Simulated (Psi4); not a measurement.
# MP2/cc-pCVTZ (density fitting, density fitting for correlation, sweep point 2) run of SiH2F− (SMILES F[SiH2-])

What is the vertical ionisation energy of SiH2F− at MP2/cc-pCVTZ (density fitting, density fitting for correlation, sweep point 2)? 

The results are computed with Psi4 1.11.

### Step 1. The molecule

SiH2F−: 4 atoms, total charge -1, spin state singlet. SMILES: `F[SiH2-]`. The shape is that of a GFN2-xTB optimisation.

Bond lengths: F1–Si2 1.722 Å, Si2–H3 1.529 Å, Si2–H4 1.529 Å. Angles: F1–Si2–H3 96.1°, F1–Si2–H4 96.1°, H3–Si2–H4 99.3°.

### Step 2. The energy at MP2/cc-pCVTZ (density fitting, density fitting for correlation, sweep point 2)

The input, input.in:

```
memory 1600 MB

molecule mol {
  -1 1
  F      2.31345941     1.30551729    -0.72540917
  Si    -0.21544768    -0.73999785    -0.83161178
  H     -2.24000576     1.24406340    -0.27075996
  H      0.14199402    -1.80958284     1.82776200
  units au
  symmetry c1
}

set {
  basis           cc-pCVTZ
  puream          true
  scf_type        df
  num_frozen_docc 1
}

E, wfn = energy("mp2", return_wfn=True)
```

Run with:

```sh
$ psi4 -n 1 input.in input.out
```

input.out:

```text
[...]
  Running in c1 symmetry.
[...]
  Nuclear repulsion =   52.569450698594501
[...]
  Multiplicity = 1
[...]
  Nalpha       = 13
  Nbeta        = 13
[...]
    Number of basis functions: 130
[...]
   @DF-RHF iter   1:  -389.54422546731450   -7.90876e-01   2.99449e-03 ADIIS/DIIS
[...]
   @DF-RHF iter  11:  -389.60556100113564   -1.39266e-11   3.83886e-09 DIIS
[...]
    Orbital Energies [Eh]
    ---------------------
    Doubly Occupied:
       1A    -68.543769     2A    -26.014468     3A     -5.885401
       4A     -3.990286     5A     -3.989817     6A     -3.989129
       7A     -1.304382     8A     -0.493415     9A     -0.399197
      10A     -0.397725    11A     -0.345588    12A     -0.222722
      13A     -0.060803
[...]
  @DF-RHF Final Energy:  -389.60556100113564
   => Energetics <=
    Nuclear Repulsion Energy =             52.5694506985945011
    One-Electron Energy =                -653.0766195232984046
    Two-Electron Energy =                 210.9016078235682130
    Total Energy =                       -389.6055610011356407
[...]
 Multipole Moments:
 ------------------------------------------------------------------------------------
     Multipole            Electronic (a.u.)      Nuclear  (a.u.)        Total (a.u.)
 ------------------------------------------------------------------------------------
 L = 1.  Multiply by 2.5417464519 to convert [e a0] to [Debye]
 Dipole X            :          3.0122811           -2.5669381            0.4453430
 Dipole Y            :          1.3869634           -0.9771519            0.4098115
 Dipole Z            :         -1.3980942            1.4902976            0.0922034
 Magnitude           :                                                    0.6121906
[...]
```

Run time: 4.5 s. Hardware: 1 thread of Intel Xeon Platinum 8259CL at 2.50GHz (Skylake/Cascade Lake), shared host; peak memory 0.32 GiB.

### Step 3. Doublet neutral SiH2F at the same level

The input, fh2si.dat:

```
memory 1600 MB

molecule system {
  0 2
  F      2.31345941     1.30551729    -0.72540917
  Si    -0.21544768    -0.73999785    -0.83161178
  H     -2.24000576     1.24406340    -0.27075996
  H      0.14199402    -1.80958284     1.82776200
  units bohr
  symmetry c1
}

set basis cc-pCVTZ
set reference uhf
set puream true
set scf_type df
set num_frozen_docc 1
set maxiter 150

e_tot, wfn = energy("mp2", return_wfn=True)
```

Run with:

```sh
$ psi4 -n 1 fh2si.dat fh2si.out
```

fh2si.out:

```text
[...]
  Running in c1 symmetry.
[...]
  Nuclear repulsion =   52.569450698594501
[...]
  Multiplicity = 2
[...]
  Nalpha       = 13
  Nbeta        = 12
[...]
    Number of basis functions: 130
[...]
   @DF-UHF iter   1:  -389.52203363879403   -7.68684e-01   2.82332e-03 DIIS/ADIIS
[...]
   @DF-UHF iter  13:  -389.57909470775451   -1.54046e-11   8.68429e-09 DIIS
[...]
   @S^2 Observed:                7.554984028E-01
[...]
    Orbital Energies [Eh]
    ---------------------
    Alpha Occupied:
       1A    -68.853234     2A    -26.254768     3A     -6.192915
       4A     -4.304002     5A     -4.295346     6A     -4.294785
       7A     -1.538625     8A     -0.751941     9A     -0.635931
      10A     -0.629386    11A     -0.599764    12A     -0.478563
      13A     -0.402799
    Alpha Virtual:
      14A      0.087786    15A      0.122265    16A      0.182173
      17A      0.288003    18A      0.297042    19A      0.309685
      20A      0.344924    21A      0.373893    22A      0.382954
      23A      0.402188    24A      0.404104    25A      0.548788
[...]
  @DF-UHF Final Energy:  -389.57909470775451
   => Energetics <=
    Nuclear Repulsion Energy =             52.5694506985945011
    One-Electron Energy =                -646.4019155026915087
    Two-Electron Energy =                 204.2533700963424508
    Total Energy =                       -389.5790947077545070
  UHF NO Occupations:
  HONO-2 :   11  A 1.9994728
  HONO-1 :   12  A 1.9979899
[...]
 Multipole Moments:
 ------------------------------------------------------------------------------------
     Multipole            Electronic (a.u.)      Nuclear  (a.u.)        Total (a.u.)
 ------------------------------------------------------------------------------------
 L = 1.  Multiply by 2.5417464519 to convert [e a0] to [Debye]
 Dipole X            :          1.9102774           -2.5669381           -0.6566606
 Dipole Y            :          0.2550103           -0.9771519           -0.7221416
 Dipole Z            :         -1.7950630            1.4902976           -0.3047654
 Magnitude           :                                                    1.0225329
[...]
```

Run time: 4.8 s. Hardware: 1 thread of Intel Xeon Platinum 8259CL at 2.50GHz (Skylake/Cascade Lake), shared host; peak memory 0.32 GiB.

### Step 4. Results

At MP2/cc-pCVTZ (density fitting, density fitting for correlation, sweep point 2), 1 core orbital frozen:

| quantity | value |
| --- | --- |
| singlet SiH2F−: total energy | -390.34298 Eh |
| singlet SiH2F−: HOMO energy (Hartree–Fock orbitals) | -1.65 eV |
| singlet SiH2F−: LUMO energy (Hartree–Fock orbitals) | 8.87 eV |
| singlet SiH2F−: HOMO–LUMO gap (to an unbound level, set by the basis) | 10.53 eV |
| singlet SiH2F−: correlation energy (1 core orbital frozen) | -737.4 mEh |
| doublet neutral SiH2F: total energy | -390.28679 Eh |
| doublet neutral SiH2F: HOMO energy (Hartree–Fock orbitals) (highest over α and β) | -10.96 eV |
| doublet neutral SiH2F: LUMO energy (Hartree–Fock orbitals) (lowest over α and β) | 0.07 eV |
| doublet neutral SiH2F: correlation energy (1 core orbital frozen) | -707.7 mEh |
| doublet neutral SiH2F: ⟨S²⟩ of the reference determinant | 0.755 |
| vertical detachment energy (to the doublet neutral) | 1.529 eV |

What this shows: Removing an electron at fixed nuclei costs 1.53 eV (35 kcal/mol).
